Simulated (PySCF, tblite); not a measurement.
**C3H12N2O, a solvent cluster: infrared bands, interaction energy, NMR shifts and electronic excitations**

What infrared bands, interaction energy, NMR shifts and electronic excitations should one expect for 2 × `N` with `CC(C)=O`?

Programs: tblite 0.8.0 and PySCF 2.14.0. All values are calculated, for the isolated system unless a continuum is named. Atoms count from 0, parts from 1.

## 1. The system as given

18 atoms, charge 0, multiplicity 1; geometry: rigid parts in contact. Parts: 1 = atoms 0–3, `N`, charge 0; 2 = atoms 4–7, `N`, charge 0; 3 = atoms 8–17, `CC(C)=O`, charge 0.

## 2. Docking the parts with GFN1-xTB

The job: settings as JSON, then the geometry in Å.

```
{"job": {"kind": "dock", "xc": "GFN1-xTB", "basis": "xTB"}, "charge": 0, "multiplicity": 1, "parts": [{"atoms": "0-3", "charge": 0, "multiplicity": 1}, {"atoms": "4-7", "charge": 0, "multiplicity": 1}, {"atoms": "8-17", "charge": 0, "multiplicity": 1}]}
N     -0.046053     0.094144     0.288453
H     -0.521857    -0.720391    -0.072774
H     -0.478420     0.921354    -0.098363
H      0.914597     0.050253    -0.027315
N      2.257726    -1.712062    -0.846711
H      2.398277    -1.924520    -1.821147
H      3.085824    -1.954046    -0.325316
H      1.491276    -2.277194    -0.518546
C      1.114516    -5.873785    -0.241516
C      1.094529    -4.520238     0.416561
C      2.230717    -4.238584     1.366974
O      0.236987    -3.713533     0.177437
H      0.153189    -6.071981    -0.710753
H      1.890484    -5.876851    -1.007459
H      1.347702    -6.646152     0.485871
H      2.296761    -3.172326     1.570647
H      3.175740    -4.602470     0.968786
H      2.024709    -4.759794     2.300044
```

Level: GFN1-xTB search for minima from random contacts, gas phase.

Started as:

```
$ OMP_NUM_THREADS=1 python cluster_run.py task.json out
```

This one command runs all jobs of the session in turn.

The program printed:

```text
step      E/eV     max force
  0    -651.45661    0.132
  1    -651.45786    0.129
  2    -651.46012    0.214
  3    -651.46154    0.205
  4    -651.46393    0.255
  5    -651.46972    0.217
  6    -651.47394    0.209
  7    -651.47856    0.194
  8    -651.48152    0.138
  9    -651.48383    0.126
 10    -651.48520    0.080
 11    -651.48581    0.055
 12    -651.48611    0.038
 13    -651.48648    0.054
 14    -651.48717    0.086
 15    -651.48835    0.102
 16    -651.48999    0.096
 17    -651.49180    0.110
 18    -651.49357    0.104
 19    -651.49560    0.135
 20    -651.49823    0.174
 21    -651.50128    0.170
 22    -651.50459    0.147
 23    -651.50805    0.146
 24    -651.51149    0.192
 25    -651.51211    0.390
 26    -651.51578    0.122
 27    -651.51721    0.079
 28    -651.51896    0.104
 29    -651.51979    0.078
 30    -651.52108    0.077
 31    -651.52194    0.074
 32    -651.52284    0.079
 33    -651.52391    0.099
 34    -651.52464    0.153
 35    -651.52599    0.084
 36    -651.52712    0.060
 37    -651.52776    0.057
 38    -651.52835    0.063
 39    -651.52875    0.052
 40    -651.52921    0.044
 41    -651.52964    0.059
 42    -651.53008    0.051
 43    -651.53050    0.056
 44    -651.53104    0.065
 45    -651.53161    0.083
 46    -651.53231    0.092
 47    -651.53288    0.070
 48    -651.53339    0.053
 49    -651.53389    0.058
 50    -651.53438    0.056
 51    -651.53475    0.058
 52    -651.53510    0.050
 53    -651.53558    0.059
 54    -651.53631    0.086
 55    -651.53721    0.076
 56    -651.53800    0.114
 57    -651.53852    0.093
 58    -651.53906    0.060
 59    -651.53942    0.058
 60    -651.53971    0.044
 61    -651.53991    0.035
 62    -651.54004    0.027
 63    -651.54012    0.022
 64    -651.54024    0.026
 65    -651.54041    0.059
 66    -651.54064    0.044
 67    -651.54095    0.041
 68    -651.54120    0.038
 69    -651.54136    0.067
 70    -651.54159    0.025
 71    -651.54178    0.022
 72    -651.54189    0.028
 73    -651.54196    0.018
 74    -651.54201    0.016
 75    -651.54206    0.016
 76    -651.54212    0.022
 77    -651.54218    0.025
 78    -651.54224    0.020
 79    -651.54231    0.018
 80    -651.54240    0.024
 81    -651.54252    0.030
 82    -651.54268    0.035
 83    -651.54293    0.040
 84    -651.54330    0.046
 85    -651.54379    0.106
 86    -651.54325    0.236
 87    -651.54518    0.084
 88    -651.54624    0.088
 89    -651.54856    0.145
 90    -651.54923    0.073
 91    -651.55017    0.062
 92    -651.55048    0.273
 93    -651.55199    0.063
 94    -651.55266    0.057
 95    -651.55362    0.180
 96    -651.55484    0.038
 97    -651.55538    0.043
 98    -651.55553    0.190
 99    -651.55650    0.036
100    -651.55678    0.036
101    -651.55732    0.080
102    -651.55760    0.069
103    -651.55797    0.037
104    -651.55840    0.073
105    -651.55875    0.051
106    -651.55907    0.050
107    -651.55941    0.081
108    -651.56004    0.063
109    -651.56062    0.084
110    -651.56136    0.065
111    -651.56174    0.060
112    -651.56235    0.070
113    -651.56270    0.078
114    -651.56308    0.109
115    -651.56365    0.048
116    -651.56408    0.037
117    -651.56441    0.031
118    -651.56455    0.021
119    -651.56465    0.022
120    -651.56477    0.022
121    -651.56492    0.033
122    -651.56508    0.025
123    -651.56527    0.039
124    -651.56549    0.034
125    -651.56575    0.043
126    -651.56535    0.149
127    -651.56627    0.085
128    -651.56666    0.059
129    -651.56702    0.055
130    -651.56745    0.085
131    -651.56801    0.063
132    -651.56810    0.118
133    -651.56913    0.082
134    -651.56980    0.074
135    -651.56553    0.333
136    -651.57126    0.074
137    -651.57208    0.070
138    -651.56395    0.491
139    -651.57296    0.046
140    -651.57350    0.042
141    -651.57041    0.356
142    -651.57423    0.032
143    -651.57459    0.033
144    -651.57489    0.145
145    -651.57532    0.060
146    -651.57558    0.043
147    -651.57662    0.069
148    -651.57686    0.039
149    -651.57700    0.037
150    -651.57732    0.055
151    -651.57752    0.044
152    -651.57765    0.043
153    -651.57774    0.023
154    -651.57781    0.022
155    -651.57790    0.021
156    -651.57798    0.022
157    -651.57813    0.030
158    -651.57822    0.029
159    -651.57837    0.024
160    -651.57846    0.028
161    -651.57855    0.025
162    -651.57863    0.031
163    -651.57874    0.026
164    -651.57885    0.023
165    -651.57897    0.023
166    -651.57908    0.028
167    -651.57924    0.036
168    -651.57942    0.039
169    -651.57959    0.026
170    -651.57970    0.019
171    -651.57978    0.020
172    -651.57985    0.024
173    -651.57993    0.029
174    -651.58000    0.026
175    -651.58008    0.024
176    -651.58018    0.035
177    -651.58033    0.040
178    -651.58055    0.036
179    -651.58076    0.027
180    -651.58096    0.028
181    -651.58116    0.031
182    -651.58138    0.032
183    -651.58150    0.071
184    -651.58167    0.030
185    -651.58177    0.022
186    -651.58187    0.022
187    -651.58195    0.023
188    -651.58204    0.030
189    -651.58210    0.020
190    -651.58215    0.021
191    -651.58218    0.018
192    -651.58224    0.016
193    -651.58230    0.019
194    -651.58238    0.027
195    -651.58252    0.035
196    -651.58275    0.039
197    -651.58283    0.112
198    -651.58322    0.056
199    -651.58343    0.035
200    -651.58377    0.075
201    -651.58377    0.075
202    -651.58560    0.264
203    -651.58599    0.280
204    -651.58773    0.232
205    -651.59167    0.179
206    -651.59505    0.218
207    -651.59759    0.271
208    -651.60075    0.233
209    -651.60388    0.272
210    -651.60467    0.198
211    -651.60082    0.408
212    -651.60420    0.251
213    -651.60246    0.487
214    -651.60470    0.242
215    -651.60587    0.397
216    -651.60233    0.350
217    -651.60501    0.395
218    -651.60548    0.312
219    -651.60889    0.116
220    -651.60891    0.229
221    -651.61017    0.092
222    -651.61004    0.206
223    -651.61084    0.052
224    -651.61079    0.086
225    -651.61158    0.069
226    -651.61191    0.076
227    -651.61261    0.118
228    -651.61276    0.156
229    -651.61344    0.171
230    -651.61344    0.165
231    -651.61360    0.085
232    -651.61398    0.107
233    -651.61422    0.138
234    -651.61422    0.068
235    -651.61456    0.041
236    -651.61458    0.122
237    -651.61477    0.040
238    -651.61484    0.040
239    -651.61501    0.027
240    -651.61511    0.092
241    -651.61523    0.072
242    -651.61539    0.029
243    -651.61553    0.047
244    -651.61567    0.064
245    -651.61592    0.086
246    -651.61636    0.115
247    -651.61621    0.157
248    -651.61663    0.068
249    -651.61684    0.093
250    -651.61742    0.067
251    -651.61758    0.106
252    -651.61782    0.090
253    -651.61811    0.102
254    -651.61843    0.143
255    -651.61896    0.090
256    -651.61951    0.076
257    -651.62037    0.106
258    -651.62117    0.191
259    -651.62247    0.211
260    -651.62479    0.204
261    -651.62711    0.244
262    -651.62970    0.312
263    -651.63293    0.355
264    -651.63611    0.473
265    -651.64030    0.415
266    -651.64414    0.566
267    -651.64956    0.568
268    -651.65325    0.488
269    -651.65984    0.365
270    -651.66520    0.441
271    -651.67347    0.276
272    -651.68149    0.226
273    -651.68569    0.383
274    -651.67353    0.595
275    -651.68661    0.383
276    -651.66264    0.993
277    -651.69107    0.445
278    -651.67264    1.131
279    -651.69533    0.154
280    -651.69078    0.291
281    -651.69886    0.233
282    -651.69886    0.233
283    -651.71180    0.341
284    -651.71436    0.479
285    -651.71710    0.244
286    -651.72176    0.380
287    -651.71361    0.452
288    -651.72524    0.176
289    -651.72439    0.224
290    -651.72238    0.467
291    -651.71981    0.525
292    -651.72098    0.384
293    -651.72563    0.253
294    -651.71434    0.762
295    -651.72802    0.226
296    -651.72313    0.389
297    -651.73078    0.091
298    -651.73037    0.268
299    -651.73201    0.103
300    -651.73165    0.208
301    -651.73315    0.071
302    -651.73338    0.178
303    -651.73439    0.124
304    -651.73390    0.240
305    -651.73603    0.081
306    -651.73547    0.149
307    -651.73702    0.065
308    -651.73718    0.169
309    -651.73804    0.059
310    -651.73782    0.142
311    -651.73808    0.192
312    -651.73861    0.136
313    -651.73943    0.078
314    -651.73843    0.205
315    -651.73977    0.053
316    -651.73861    0.180
317    -651.74011    0.042
318    -651.74003    0.080
319    -651.74050    0.052
320    -651.74067    0.061
321    -651.74097    0.052
322    -651.74140    0.089
323    -651.74176    0.101
324    -651.74205    0.062
325    -651.74099    0.168
326    -651.74152    0.143
327    -651.74141    0.150
328    -651.74214    0.053
329    -651.74233    0.045
330    -651.74226    0.057
331    -651.74243    0.020
332    -651.74249    0.011

distinct minima (kcal/mol above the lowest): 0.00 2.32
binding energy -10.134 kcal/mol
```

It took 12 s on 1 thread of Arm Neoverse N1, shared host.

Along the way:

| step | energy from step 0 (eV) | largest force (eV/Å) |
| --- | --- | --- |
| 0 | 0.0000 | 0.1323 |
| 13 | -0.0299 | 0.0541 |
| 26 | -0.0592 | 0.1227 |
| 39 | -0.0721 | 0.0514 |
| 52 | -0.0785 | 0.0508 |
| 65 | -0.0838 | 0.0593 |
| 78 | -0.0856 | 0.0206 |
| 91 | -0.0936 | 0.0619 |
| 104 | -0.1018 | 0.0726 |
| 117 | -0.1078 | 0.0303 |
| 130 | -0.1108 | 0.0845 |
| 143 | -0.1180 | 0.0325 |
| 156 | -0.1214 | 0.0224 |
| 169 | -0.1230 | 0.0265 |
| 182 | -0.1248 | 0.0318 |
| 195 | -0.1259 | 0.0357 |
| 208 | -0.1441 | 0.2329 |
| 221 | -0.1536 | 0.0927 |
| 234 | -0.1576 | 0.0681 |
| 247 | -0.1596 | 0.1574 |
| 260 | -0.1682 | 0.2041 |
| 273 | -0.2291 | 0.3828 |
| 286 | -0.2652 | 0.3796 |
| 299 | -0.2754 | 0.1027 |
| 312 | -0.2820 | 0.1360 |
| 325 | -0.2844 | 0.1676 |
| 332 | -0.2859 | 0.0110 |

Distances of close pairs at the start and the end, largest changes first:

| bond | before (Å) | after (Å) | change (Å) |
| --- | --- | --- | --- |
| C10–H17 | 1.088 | 1.098 | +0.010 |
| C9–C10 | 1.508 | 1.501 | -0.007 |
| C8–C9 | 1.505 | 1.512 | +0.006 |
| N0–H3 | 1.012 | 1.018 | +0.006 |
| C9–O11 | 1.201 | 1.205 | +0.004 |
| N4–H7 | 1.007 | 1.011 | +0.004 |
| C8–H14 | 1.086 | 1.089 | +0.002 |
| N4–H5 | 1.007 | 1.009 | +0.002 |

Contacts between the parts in the structure taken on (a selection, picked against the atoms' radii; other short pairs can be missing):

| atoms | distance (Å) | kind (by distance and angle) | angle (°) |
| --- | --- | --- | --- |
| H3···N4 | 2.01 | hydrogen bond | 167 |
| H17···N0 | 2.12 | weak hydrogen bond | 160 |
| H7···O11 | 2.14 | hydrogen bond | 161 |

Minima and a leading contact of each: 0.00 kcal/mol, H3···N4 2.01 Å (hydrogen bond); 2.31 kcal/mol, H3···N4 2.04 Å (hydrogen bond).

## 3. Harmonic vibrations: GFN1-xTB

The job: settings as JSON, then the geometry in Å.

```
{"job": {"kind": "ir", "xc": "GFN1-xTB", "basis": "xTB"}, "charge": 0, "multiplicity": 1, "parts": [{"atoms": "0-3", "charge": 0, "multiplicity": 1}, {"atoms": "4-7", "charge": 0, "multiplicity": 1}, {"atoms": "8-17", "charge": 0, "multiplicity": 1}]}
N      0.058689    -1.576489     1.076530
H     -0.820139    -2.004003     1.327365
H      0.083051    -0.640089     1.451334
H      0.107234    -1.516467     0.061024
N      0.555027    -1.666242    -1.893024
H     -0.212917    -1.888041    -2.508304
H      1.050829    -0.871283    -2.266756
H      1.187150    -2.454961    -1.875579
C      1.815307    -5.642386     0.592455
C      2.301219    -4.328819     0.023680
C      2.719621    -3.301886     1.035650
O      2.323377    -4.118936    -1.163136
H      1.381069    -6.251571    -0.197653
H      2.660429    -6.170770     1.033093
H      1.079007    -5.464256     1.374386
H      3.436246    -2.612160     0.594902
H      3.124645    -3.754655     1.937837
H      1.819104    -2.732439     1.301974
```

With the program's defaults for keys left out, this is: GFN1-xTB harmonic vibrations, gas phase.

The program printed:

```text
mode    cm-1     km/mol
  1      18.2      6.50
  2      31.3      0.86
  3      60.1      5.26
  4      83.9      0.91
  5     104.6      1.88
  6     129.7      7.17
  7     149.5     43.28
  8     163.1     10.80
  9     183.0     21.22
 10     189.0     27.57
 11     231.6      7.88
 12     266.2    108.40
 13     304.2    138.46
 14     373.5      6.63
 15     407.4     87.97
 16     476.5      1.90
 17     529.5     26.96
 18     824.4      2.92
 19     860.3      0.94
 20     929.8      4.16
 21    1047.6     93.73
 22    1057.4      9.57
 23    1099.8    403.50
 24    1105.8    363.86
 25    1212.1    166.18
 26    1337.6     54.41
 27    1341.6    130.15
 28    1425.7     23.32
 29    1436.0      8.02
 30    1439.7     13.57
 31    1442.5     19.00
 32    1599.3     59.61
 33    1603.0     62.49
 34    1603.2     43.89
 35    1605.7     91.68
 36    1791.1    427.81
 37    2935.1    179.01
 38    3037.3      0.25
 39    3067.8      5.81
 40    3083.2      3.42
 41    3102.0      4.89
 42    3106.5      9.67
 43    3353.6    157.01
 44    3453.5     19.91
 45    3509.1     19.72
 46    3557.9     15.16
 47    3562.4      1.09
 48    3567.1      0.60
```

Wall time 1.6 s (1 thread of Arm Neoverse N1, shared host); peak memory 0.19 GiB.

The strongest bands and the atoms that carry them:

| cm⁻¹ | km/mol | atoms |
| --- | --- | --- |
| 1100 | 403.5 | H7 25 %, H5 21 %, H6 21 %, N4 13 % |
| 1106 | 363.9 | H3 28 %, H1 19 %, H2 19 %, N0 12 % |
| 1212 | 166.2 | C9 60 %, H12 12 %, H15 11 % |
| 1791 | 427.8 | C9 62 %, O11 37 % |
| 2935 | 179.0 | H17 90 % |
| 3354 | 157.0 | H3 83 % |

Strongest bands of the parts alone (cm⁻¹, km/mol): part 1: 1050 (377), 1611 (63), 1611 (63); part 2: 1050 (377), 1611 (63), 1611 (63); part 3: 1205 (162), 1342 (124), 1820 (398).

On forming the cluster at 298.15 K and 1 atm (harmonic, kcal/mol): zero-point energy +2.76, all enthalpy terms beyond the electronic energy +2.61, −TΔS +16.27.

(Continued in part 2 of 4.)
